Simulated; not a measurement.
Molecular dynamics of CH₅B

The input (input.yaml):

```yaml
crystal:
  periodic: [false, false, false]
  atoms:
    - { symbol: B, position_ang: [-0.1868, -0.3273, 0.6748] }
    - { symbol: H, position_ang: [1.3131, -0.2148, 0.813] }
    - { symbol: C, position_ang: [-0.3214, 0.4049, -0.5552] }
    - { symbol: H, position_ang: [0.8216, -0.2399, -0.0442] }
    - { symbol: H, position_ang: [-0.7349, -1.1973, 1.2046] }
    - { symbol: H, position_ang: [-1.2282, 0.3968, -1.1584] }
    - { symbol: H, position_ang: [0.3365, 1.1777, -0.9345] }
magnetization:
  spin_polarized: true
basis:
  gaussian: { orbitals: def2-SVP }
hamiltonian:
  xc: pbe
  dispersion: d4
md:
  timestep: 0.5
  n_steps: 150
  ensemble: nve
  temperature: 300.0
  initial_velocities: maxwell_boltzmann
  seed: 758533
```

Command:

```bash
$ dft run input.yaml --threads 1 --pin off --max-ram 2048MiB --backend cpu --events-out ev --progress --plain --runs-dir out
```

It starts from a rough guess of a transition structure, not a stationary point.

Output, in part (step lines, the closing report, with atoms numbered from 0):

```
md step     0: t =     0.00 fs  T =   300.0 K  F+E_penalty+E_count = -1787.28195944 eV  E_kin = 0.193890 eV  conserved = -1787.08806944 eV  (27 SCF iters)
[... lines left out ...]
Total energy: -1788.19196226 eV, -65.7148425332 hartree
Atom 0 at    -0.116605    -0.262793     0.757804 Å, force     1.816191    -3.101605     0.675497 eV/Å
Atom 1 at     0.043489    -0.100281     1.976383 Å, force    -0.680788     0.838506    -0.549249 eV/Å
Atom 2 at    -0.312151     0.353529    -0.613351 Å, force     0.061148     3.193136     4.055971 eV/Å
Atom 3 at    -0.526671    -0.328176    -1.275210 Å, force     0.432418    -5.241650    -4.316225 eV/Å
Atom 4 at     0.495294    -1.420416     0.492107 Å, force    -0.799095     1.144569     0.625326 eV/Å
Atom 5 at    -1.099024     0.948580    -0.998847 Å, force    -0.931604     2.867005     0.506481 eV/Å
Atom 6 at     0.732020     0.743129    -0.511186 Å, force     0.101729     0.300039    -0.997801 eV/Å
Dipole moment:    -0.053545     0.140392    -0.172045 e Å
```

The steps, from the saved trajectory:

| time (fs) | T (K) | potential energy less start (eV) | conserved less start (meV/atom) |
| --- | --- | --- | --- |
| 0.0 | 300 | 0.000 | 0.00 |
| 2.5 | 545 | -0.159 | -0.12 |
| 5.0 | 764 | -0.300 | -0.05 |
| 7.5 | 1144 | -0.545 | -0.03 |
| 10.0 | 1996 | -1.096 | -0.02 |
| 12.5 | 3189 | -1.871 | -0.54 |
| 15.0 | 3182 | -1.865 | -0.39 |
| 17.5 | 2289 | -1.287 | -0.21 |
| 20.0 | 1586 | -0.831 | 0.11 |
| 22.5 | 1869 | -1.015 | -0.10 |
| 25.0 | 2788 | -1.610 | -0.33 |
| 27.5 | 3157 | -1.852 | -0.79 |
| 30.0 | 2720 | -1.567 | -0.47 |
| 32.5 | 2426 | -1.376 | -0.35 |
| 35.0 | 1906 | -1.039 | -0.09 |
| 37.5 | 2057 | -1.140 | -0.53 |
| 40.0 | 1995 | -1.096 | -0.06 |
| 42.5 | 2042 | -1.129 | -0.50 |
| 45.0 | 1482 | -0.765 | -0.13 |
| 47.5 | 1610 | -0.848 | -0.20 |
| 50.0 | 2253 | -1.264 | -0.20 |
| 52.5 | 3057 | -1.789 | -0.98 |
| 55.0 | 2598 | -1.489 | -0.54 |
| 57.5 | 1556 | -0.811 | 0.08 |
| 60.0 | 1765 | -0.948 | -0.17 |
| 62.5 | 2158 | -1.204 | -0.50 |
| 65.0 | 2641 | -1.522 | -1.31 |
| 67.5 | 1921 | -1.049 | -0.18 |
| 70.0 | 1314 | -0.655 | 0.03 |
| 72.5 | 1778 | -0.960 | -0.75 |
| 75.0 | 1714 | -0.910 | 0.58 |

The run went to its last step. The conserved energy stayed within 1.3 meV per atom of its start (net change 0.58 meV per atom), so the integration is sound. The system heated up, since it started high on the potential surface and ran downhill. A run of 0.075 ps of so small a system gives no equilibrium averages. The orbitals stay closed-shell, which can raise the energy where a bond breaks towards radicals; this wasn't checked here.

The step under study would form H2–H4 and break B1–H2, C3–H4. These pairs go: H2–H4 0.99 → 3.31 Å, B1–H2 1.51 → 1.24 Å, C3–H4 1.41 → 0.97 Å. In the last frame they stand as before the step (other bonds may differ from the relaxed reactants and products). These pairs come and go: their bonding changes 6 times, last at 58 of 75 fs, so the outcome isn't settled. Also parted: B1–H4 1.24 → 2.07 Å. It ends as one piece, CH5B. Pairs count as bonded within 1.25 times the sum of covalent radii (0.12 Å more for H–H).

Last frame:

```xyz
7
Properties=species:S:1:pos:R:3
B -0.117 -0.263 0.758
H 0.043 -0.100 1.976
C -0.312 0.353 -0.613
H -0.527 -0.328 -1.275
H 0.495 -1.420 0.492
H -1.099 0.949 -0.999
H 0.732 0.743 -0.511
```

The run took 3.2 min on 1 thread of Arm Neoverse V1, on a shared host, peak memory 0.098 GiB.
